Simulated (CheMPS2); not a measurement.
**DMRG/ANO-RCC-MB run of BClO (boron chloride oxide)**

Aim: the vertical ionisation energy of BClO (boron chloride oxide) at DMRG/ANO-RCC-MB, from 2 runs. 

The results are computed with CheMPS2 1.8.12.

3 further runs of the same task are left out: 1 that didn't finish, 2 set aside as unsound or not needed.

## Step 1: The molecule

BClO has 3 atoms, charge 0, and is taken as a singlet. As SMILES, `O=BCl`. The coordinates come from a GFN2-xTB relaxation.

Bond lengths: O1–B2 1.193 Å, B2–Cl3 1.639 Å. Angles: O1–B2–Cl3 179.9°.

## Step 2: A single-point energy at DMRG/ANO-RCC-MB

The input, integrals.py:

```python
from pyscf import ao2mo, cc, dft, gto, mcscf, mp, scf
from pyscf.tools import fcidump

mol = gto.M(atom="""
O      1.019560     0.606200     0.626990
B      0.113080     0.066620     0.069470
Cl    -1.132640    -0.672810    -0.696460
""", basis="ano-rcc-mb", charge=0, spin=0, verbose=3)
print("basis functions          = %d" % (mol.nao))
mf = scf.RHF(mol)
mf.conv_tol = 1e-10
mf.max_cycle = 200
mf.kernel()
if not mf.converged:
    mf = mf.newton().run(mf.mo_coeff, mf.mo_occ)
print(f"E(SCF)                   = {mf.e_tot:.10f}")
# MP2, CCSD and CCSD(T) with the same frozen core
ref = mf
pt = mp.MP2(ref, frozen=7).run()
mycc = cc.CCSD(ref, frozen=7)
mycc.max_cycle = 150
mycc.kernel()
print("MP2 total energy         = %.10f" % (pt.e_tot))
if mycc.converged:
    print(f"E(CCSD)                  = {mycc.e_tot:.10f}")
    print(f"E(CCSD(T))               = {mycc.e_tot + mycc.ccsd_t():.10f}")
    print("T1 diagnostic            = %.4f" % (mycc.get_t1_diagnostic()))
# a few density functionals on the same geometry and basis
ks = dft.RKS(mol, xc="b3lyp").set(conv_tol=1e-9, verbose=3).run()
if ks.converged:
    print(f"E(B3LYP)                 = {ks.e_tot:.8f}")
ks = dft.RKS(mol, xc="tpssh").set(conv_tol=1e-9, verbose=3).run()
if ks.converged:
    print("E(TPSSh)                 = %.8f" % (ks.e_tot))
ks = dft.RKS(mol, xc="tpss").set(conv_tol=1e-9, verbose=3).run()
if ks.converged:
    print("E(TPSS)                  = %.8f" % (ks.e_tot))
ks = dft.RKS(mol, xc="hse06").set(conv_tol=1e-9, verbose=3).run()
if ks.converged:
    print("E(HSE06)                 = %.8f" % (ks.e_tot))
# rotate to MP2 natural orbitals
occ_no, mo = mcscf.addons.make_natural_orbitals(mp.MP2(mf, frozen=7).run())
mf.mo_coeff = mo
# FCIDUMP for the DMRG program
cas = mcscf.CASCI(mf, 12, 16)
h1, ecore = cas.get_h1eff()
fcidump.from_integrals("FCIDUMP", h1, cas.get_h2eff(), 12, 16, nuc=ecore, ms=0)
# exact diagonalisation in the same space
ci = mcscf.CASCI(mf, 12, (8, 8))
ci.fix_spin_(ss=0)
ci.fcisolver.conv_tol = 1e-10
ci.fcisolver.max_cycle = 200
ci.kernel()
print("FCI energy               = %.10f" % (ci.e_tot))
```

The input, dmrg.input:

```
FCIDUMP = FCIDUMP
GROUP = 0
MULTIPLICITY = 1
NELECTRONS = 16
IRREP = 0
EXCITATION = 0
SWEEP_STATES = 50, 75, 100, 100
SWEEP_ENERGY_CONV = 1e-04, 1e-04, 1e-04, 1e-06
SWEEP_MAX_SWEEPS = 2, 2, 2, 6
SWEEP_NOISE_PREFAC = 0.05, 0.05, 0.005, 0.0
SWEEP_DVDSON_RTOL = 3e-05, 3e-05, 3e-05, 3e-06
NOCC = 0
NACT = 12
NVIR = 0
MOLCAS_FIEDLER = FALSE
PRINT_CORR = FALSE
TMP_FOLDER = .
```

Run with:

```console
$ python integrals.py && chemps2 --file=dmrg.input
```

The log of the run:

```text
$ python integrals.py
basis functions          = 19
converged SCF energy = -558.547761484009
E(SCF)                   = -558.5477614840
E(RMP2) = -558.658613386543  E_corr = -0.110851902534183
E(SCS-RMP2) = -558.656433575075  E_corr = -0.108672091065849
E(CCSD) = -558.6642360949725  E_corr = -0.116474610963702
MP2 total energy         = -558.6586133865
E(CCSD)                  = -558.6642360950
CCSD(T) correction = -0.00681315240962991
E(CCSD(T))               = -558.6710492474
T1 diagnostic            = 0.0173
converged SCF energy = -559.8175823871
E(B3LYP)                 = -559.81758239
converged SCF energy = -559.816405597332
E(TPSSh)                 = -559.81640560
converged SCF energy = -559.838026744239
E(TPSS)                  = -559.83802674
converged SCF energy = -559.561240703028
E(HSE06)                 = -559.56124070
E(RMP2) = -558.658613386543  E_corr = -0.110851902534183
E(SCS-RMP2) = -558.656433575075  E_corr = -0.108672091065849
CASCI E = -558.671542978750  E(CI) = -55.8389253777070  S^2 = 0.0000000
FCI energy               = -558.6715429787

$ chemps2 --file=dmrg.input

Running chemps2 version 1.8.12 () with the following options:

   FCIDUMP            = FCIDUMP
   GROUP              = c1
   MULTIPLICITY       = 1
   NELECTRONS         = 16
   IRREP              = A
   EXCITATION         = 0
   SWEEP_STATES       = [ 50 ; 75 ; 100 ; 100 ]
   SWEEP_ENERGY_CONV  = [ 0.0001 ; 0.0001 ; 0.0001 ; 1e-06 ]
   SWEEP_MAX_SWEEPS   = [ 2 ; 2 ; 2 ; 6 ]
   SWEEP_NOISE_PREFAC = [ 0.05 ; 0.05 ; 0.005 ; 0 ]
   SWEEP_DVDSON_RTOL  = [ 3e-05 ; 3e-05 ; 3e-05 ; 3e-06 ]
   NOCC               = [ 0 ]
   NACT               = [ 12 ]
   NVIR               = [ 0 ]
   MOLCAS_2RDM        =
   MOLCAS_3RDM        =
   MOLCAS_F4RDM       =
   MOLCAS_FOCK        =
   MOLCAS_FIEDLER     = FALSE
   MOLCAS_MPS         = FALSE
   MOLCAS_STATE_AVG   = FALSE
   PRINT_CORR         = FALSE
   TMP_FOLDER         = .

CheMPS2::Hamiltonian : Reading FCIDUMP file FCIDUMP
CheMPS2::Hamiltonian : Finished reading FCIDUMP file FCIDUMP

   CheMPS2: a spin-adapted implementation of DMRG for ab initio quantum chemistry

   Stats: nIt(DAVIDSON) = 13
Energy at sites (10, 11) is -555.771373657638
   Stats: nIt(DAVIDSON) = 28
Energy at sites (9, 10) is -556.972785097749
   Stats: nIt(DAVIDSON) = 46
Energy at sites (8, 9) is -558.587208148431
   Stats: nIt(DAVIDSON) = 10
Energy at sites (7, 8) is -558.627198079155
   Stats: nIt(DAVIDSON) = 7
Energy at sites (6, 7) is -558.621160709355
   Stats: nIt(DAVIDSON) = 7
Energy at sites (5, 6) is -558.630463446906
   Stats: nIt(DAVIDSON) = 6
Energy at sites (4, 5) is -558.632604556618
   Stats: nIt(DAVIDSON) = 8
Energy at sites (3, 4) is -558.634806535619
   Stats: nIt(DAVIDSON) = 3
Energy at sites (2, 3) is -558.634784817678
   Stats: nIt(DAVIDSON) = 1
Energy at sites (1, 2) is -558.634784817677
******************************************************************
***  Information on left sweep 0 of instruction 0:
***     Elapsed wall time        = 1.748058 seconds
***     Minimum energy           = -558.634806535619
***     Maximum discarded weight = 0
******************************************************************
   Stats: nIt(DAVIDSON) = 1
Energy at sites (0, 1) is -558.634784817678
   Stats: nIt(DAVIDSON) = 1
Energy at sites (1, 2) is -558.634784817678
   Stats: nIt(DAVIDSON) = 1
Energy at sites (2, 3) is -558.634784817678
   Stats: nIt(DAVIDSON) = 4
Energy at sites (3, 4) is -558.634806535368
   Stats: nIt(DAVIDSON) = 7
Energy at sites (4, 5) is -558.635165891921
   Stats: nIt(DAVIDSON) = 8
Energy at sites (5, 6) is -558.636688556668
   Stats: nIt(DAVIDSON) = 9
Energy at sites (6, 7) is -558.638273271259
   Stats: nIt(DAVIDSON) = 11
Energy at sites (7, 8) is -558.666476508014
   Stats: nIt(DAVIDSON) = 6
Energy at sites (8, 9) is -558.666181039725
   Stats: nIt(DAVIDSON) = 1
Energy at sites (9, 10) is -558.666181039725
******************************************************************
***  Information on right sweep 0 of instruction 0:
***     Elapsed wall time        = 1.059848 seconds
***     Minimum energy           = -558.666476508014
***     Maximum discarded weight = 0.000105082005216289
***     Energy difference with respect to previous leftright sweep = 558.666181039725
******************************************************************
[... 10 site updates ...]
******************************************************************
***  Information on left sweep 1 of instruction 0:
***     Elapsed wall time        = 0.595131 seconds
***     Minimum energy           = -558.669381496846
***     Maximum discarded weight = 0.000105051073778458
******************************************************************
[... 10 site updates ...]
******************************************************************
***  Information on right sweep 1 of instruction 0:
***     Elapsed wall time        = 0.527225 seconds
***     Minimum energy           = -558.669773572073
***     Maximum discarded weight = 0.000100755284639076
***     Energy difference with respect to previous leftright sweep = 0.00326681452497724
******************************************************************
***  Information on completed instruction 0:
***     The reduced virtual dimension DSU(2)               = 50
***     The total number of reduced MPS variables          = 6533
***     Minimum energy encountered during all instructions = -558.669773572073
***     Minimum energy encountered during the last sweep   = -558.669773572073
***     Maximum discarded weight during the last sweep     = 0.000100755284639076
******************************************************************
[... 10 site updates ...]
******************************************************************
***  Information on left sweep 0 of instruction 1:
***     Elapsed wall time        = 0.717165 seconds
***     Minimum energy           = -558.670773979258
***     Maximum discarded weight = 2.46262533831153e-05
******************************************************************
[... 10 site updates ...]
******************************************************************
***  Information on right sweep 0 of instruction 1:
***     Elapsed wall time        = 0.704691 seconds
***     Minimum energy           = -558.67095203485
***     Maximum discarded weight = 4.2893339079353e-05
***     Energy difference with respect to previous leftright sweep = 0.00142800951107347
******************************************************************
[... 10 site updates ...]
******************************************************************
***  Information on left sweep 1 of instruction 1:
***     Elapsed wall time        = 0.650633 seconds
***     Minimum energy           = -558.671005046879
***     Maximum discarded weight = 4.41937426701376e-05
******************************************************************
[... 10 site updates ...]
******************************************************************
***  Information on right sweep 1 of instruction 1:
***     Elapsed wall time        = 0.678693 seconds
***     Minimum energy           = -558.671016339792
***     Maximum discarded weight = 4.55337140025758e-05
***     Energy difference with respect to previous leftright sweep = 1.1416560255384e-05
******************************************************************
***  Information on completed instruction 1:
***     The reduced virtual dimension DSU(2)               = 75
***     The total number of reduced MPS variables          = 12961
***     Minimum energy encountered during all instructions = -558.671016339792
***     Minimum energy encountered during the last sweep   = -558.671016339792
***     Maximum discarded weight during the last sweep     = 4.55337140025758e-05
******************************************************************
[... 10 site updates ...]
******************************************************************
***  Information on left sweep 0 of instruction 2:
***     Elapsed wall time        = 0.915643 seconds
***     Minimum energy           = -558.671211858669
***     Maximum discarded weight = 2.04941871765057e-05
******************************************************************
[... 10 site updates ...]
******************************************************************
***  Information on right sweep 0 of instruction 2:
***     Elapsed wall time        = 0.88507 seconds
***     Minimum energy           = -558.671364897935
***     Maximum discarded weight = 3.46521046830656e-05
***     Energy difference with respect to previous leftright sweep = 0.000391147576351614
******************************************************************
[... 10 site updates ...]
******************************************************************
***  Information on left sweep 1 of instruction 2:
***     Elapsed wall time        = 0.884592 seconds
***     Minimum energy           = -558.671400242957
***     Maximum discarded weight = 3.57168107579803e-05
******************************************************************
[... 10 site updates ...]
******************************************************************
***  Information on right sweep 1 of instruction 2:
***     Elapsed wall time        = 0.908332 seconds
***     Minimum energy           = -558.671413795017
***     Maximum discarded weight = 3.60392335197564e-05
***     Energy difference with respect to previous leftright sweep = 2.75322877314466e-05
******************************************************************
***  Information on completed instruction 2:
***     The reduced virtual dimension DSU(2)               = 100
***     The total number of reduced MPS variables          = 19934
***     Minimum energy encountered during all instructions = -558.671413795017
***     Minimum energy encountered during the last sweep   = -558.671413795017
***     Maximum discarded weight during the last sweep     = 3.60392335197564e-05
******************************************************************
[... 10 site updates ...]
******************************************************************
***  Information on left sweep 0 of instruction 3:
***     Elapsed wall time        = 1.205745 seconds
***     Minimum energy           = -558.67141479199
***     Maximum discarded weight = 3.59690515219486e-05
******************************************************************
[... 10 site updates ...]
******************************************************************
***  Information on right sweep 0 of instruction 3:
***     Elapsed wall time        = 1.157855 seconds
***     Minimum energy           = -558.67141671694
***     Maximum discarded weight = 3.63176887282443e-05
***     Energy difference with respect to previous leftright sweep = 8.34425350149104e-07
******************************************************************
***  Information on completed instruction 3:
***     The reduced virtual dimension DSU(2)               = 100
***     The total number of reduced MPS variables          = 19934
***     Minimum energy encountered during all instructions = -558.67141671694
***     Minimum energy encountered during the last sweep   = -558.67141671694
***     Maximum discarded weight during the last sweep     = 3.63176887282443e-05
******************************************************************
```

Wall time 32 s (1 thread of Arm Neoverse V1, shared host); peak memory 0.18 GiB.

[end of part 1 of 2]
